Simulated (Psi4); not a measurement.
# C2HFN− (SMILES N#C[CH-]F) at MP2/4ZaPa-NR (density fitting, density fitting for correlation, sweep point 3)

What is the vertical singlet–triplet gap of C2HFN− at MP2/4ZaPa-NR (density fitting, density fitting for correlation, sweep point 3)? 

The results are computed with Psi4 1.11.

### Step 1. The structure to begin with

C2HFN−: 5 atoms, total charge -1, spin state singlet. As SMILES, `N#C[CH-]F`. The shape is that of a GFN2-xTB optimisation.

Bond lengths: N1–C2 1.174 Å, C2–C3 1.362 Å, C3–F4 1.446 Å, C3–H5 1.095 Å. Angles: N1–C2–C3 167.9°, C2–C3–F4 116.1°, C2–C3–H5 117.5°, F4–C3–H5 107.4°.

### Step 2. The energy at MP2/4ZaPa-NR (density fitting, density fitting for correlation, sweep point 3)

Contents of input.in:

```
memory 1600 MB

molecule mol {
  -1 1
  N     -0.653610    -1.093230     1.547250
  C     -0.266930    -0.468610     0.631480
  C      0.333310     0.396590    -0.232200
  F     -0.551190     1.159840    -1.083500
  H      1.138420     0.005420    -0.863030
  symmetry c1
}

set basis 4ZaPa-NR
set puream true
set scf_type df
set num_frozen_docc 4

E, wfn = energy("mp2", return_wfn=True)
```

Launch:

```
psi4 -i input.in -o input.out -n 1
```

input.out:

```text
[...]
  Running in c1 symmetry.
[...]
  Nuclear repulsion =   90.997173876442218
[...]
  Multiplicity = 1
[...]
  Nalpha       = 15
  Nbeta        = 15
[...]
    Number of basis functions: 327
[...]
   @DF-RHF iter   1:  -230.12782794316377   -1.18326e+00   1.47985e-03 DIIS/ADIIS
[...]
   @DF-RHF iter  14:  -230.24912115094168   -5.62466e-11   6.30109e-09 DIIS
[...]
    Orbital Energies [Eh]
    ---------------------
    Doubly Occupied:
       1A    -26.068683     2A    -15.339588     3A    -11.063381
       4A    -11.061695     5A     -1.362243     6A     -0.993703
       7A     -0.764845     8A     -0.518175     9A     -0.470117
      10A     -0.448802    11A     -0.376510    12A     -0.340596
      13A     -0.293892    14A     -0.248730    15A     -0.091830
[...]
  @DF-RHF Final Energy:  -230.24912115094168
   => Energetics <=
    Nuclear Repulsion Energy =             90.9971738764422184
    One-Electron Energy =                -503.6070077646653544
    Two-Electron Energy =                 182.3607127372814602
    Total Energy =                       -230.2491211509416758
[...]
 Multipole Moments:
 ------------------------------------------------------------------------------------
     Multipole            Electronic (a.u.)      Nuclear  (a.u.)        Total (a.u.)
 ------------------------------------------------------------------------------------
 L = 1.  Multiply by 2.5417464519 to convert [e a0] to [Debye]
 Dipole X            :         -1.4579861            1.5864210            0.1284350
 Dipole Y            :          1.3042970           -1.0849946            0.2193024
 Dipole Z            :         -1.2186654            0.2093241           -1.0093413
 Magnitude           :                                                    1.0408453
[...]
```

Run time: 21 s. Hardware: 1 thread of AMD EPYC 7B13 (Zen 3), shared host; peak memory 1.2 GiB.

### Step 3. The triplet

Contents of calc.dat:

```
memory 1600 mb

molecule system {
  -1 3
  N     -0.653610    -1.093230     1.547250
  C     -0.266930    -0.468610     0.631480
  C      0.333310     0.396590    -0.232200
  F     -0.551190     1.159840    -1.083500
  H      1.138420     0.005420    -0.863030
  symmetry c1
}

set {
  reference uhf
  puream true
  scf_type df
  num_frozen_docc 4
  maxiter 150
}

result, w = energy('mp2/4ZaPa-NR', return_wfn=True)
print_variables()
```

Launch:

```
psi4 -i calc.dat -o calc.out -n 1
```

calc.out:

```text
[...]
  Running in c1 symmetry.
[...]
  Nuclear repulsion =   90.997173876442218
[...]
  Multiplicity = 3
[...]
  Nalpha       = 16
  Nbeta        = 14
[...]
    Number of basis functions: 327
[...]
   @DF-UHF iter   1:  -229.98254309452494   -1.03798e+00   1.69152e-03 DIIS/ADIIS
[...]
   @DF-UHF iter  22:  -230.21500270035685   -1.26420e-10   8.95473e-09 DIIS
[...]
   @S^2 Observed:                2.242285711E+00
[...]
    Orbital Energies [Eh]
    ---------------------
    Alpha Occupied:
       1A    -26.222762     2A    -15.534841     3A    -11.295387
       4A    -11.195992     5A     -1.510555     6A     -1.181907
       7A     -0.967049     8A     -0.681730     9A     -0.627921
      10A     -0.603090    11A     -0.540642    12A     -0.514341
      13A     -0.482400    14A     -0.430055    15A     -0.364199
      16A      0.011337
    Alpha Virtual:
      17A      0.119134    18A      0.122115    19A      0.123158
      20A      0.145390    21A      0.155891    22A      0.166803
      23A      0.178060    24A      0.212594    25A      0.215848
[...]
  @DF-UHF Final Energy:  -230.21500270035685
   => Energetics <=
    Nuclear Repulsion Energy =             90.9971738764422184
    One-Electron Energy =                -498.8410617290033997
    Two-Electron Energy =                 177.6288851522043331
    Total Energy =                       -230.2150027003568482
  UHF NO Occupations:
  HONO-2 :   14  A 1.9222823
  HONO-1 :   15  A 1.0000000
[...]
 Multipole Moments:
 ------------------------------------------------------------------------------------
     Multipole            Electronic (a.u.)      Nuclear  (a.u.)        Total (a.u.)
 ------------------------------------------------------------------------------------
 L = 1.  Multiply by 2.5417464519 to convert [e a0] to [Debye]
 Dipole X            :         -4.9610155            1.5864210           -3.3745945
 Dipole Y            :          1.4817981           -1.0849946            0.3968035
 Dipole Z            :          2.0770045            0.2093241            2.2863286
 Magnitude           :                                                    4.0954413
[...]
```

It took 37 s on 1 thread of AMD EPYC 7B13 (Zen 3), shared host; peak memory 1.2 GiB.

### Step 4. Results

Level: MP2/4ZaPa-NR (density fitting, density fitting for correlation, sweep point 3), 4 core orbitals frozen.

| quantity | value |
| --- | --- |
| singlet: total energy | -231.07767 Eh |
| singlet: HOMO energy (Hartree–Fock orbitals) | -2.50 eV |
| singlet: LUMO energy (Hartree–Fock orbitals) | 2.80 eV |
| singlet: HOMO–LUMO gap (to an unbound level, set by the basis) | 5.30 eV |
| singlet: correlation energy (4 core orbitals frozen) | -828.5 mEh |
| triplet: total energy | -230.97556 Eh |
| triplet: HOMO energy (Hartree–Fock orbitals) (highest over α and β) | 0.31 eV |
| triplet: LUMO energy (Hartree–Fock orbitals) (lowest over α and β) | 2.62 eV |
| triplet: correlation energy (4 core orbitals frozen) | -760.6 mEh |
| triplet: ⟨S²⟩ of the reference determinant | 2.242 |
| vertical energy of the triplet above the singlet | 2.778 eV |

**Reading.** At this shape the triplet lies 2.78 eV (64 kcal/mol) above the singlet. ⟨S²⟩ (triplet) is 2.24 where a pure triplet has 2.00: the reference is spin-contaminated. The HOMO (triplet) lies at positive energy, 0.31 eV: the electron is unbound at this level or held by a compact basis; values depend on the basis.
